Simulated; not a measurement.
## How the cohesive energy of HgS (P3₂21, No. 154) moves with the method

No measured value is used here.

| level (code) | value (eV/atom) | cell (Å³/atom) |
|---|---|---|
| LDA | 2.61 | 21.83 |
| PBE | 1.77 | 28.07 |
| PBEsol | 2.15 | 23.26 |
| HSE06 | 1.77 | 27.22 |

Density-functional levels without +SOC have no spin–orbit coupling, which shifts binding energies of heavy elements. The PBE cell is over a tenth larger than the published one, and the HSE06 cell is nearly as large. Cinnabar is built of helical chains held together partly by dispersion, which neither level includes. Each level is taken at its own relaxed cell. Cutoffs and k meshes differ between the levels. The program's density-functional and Hartree–Fock values are scalar-relativistic unless marked +SOC, with PAW data made under PBE.

The program is an electronic-structure code.
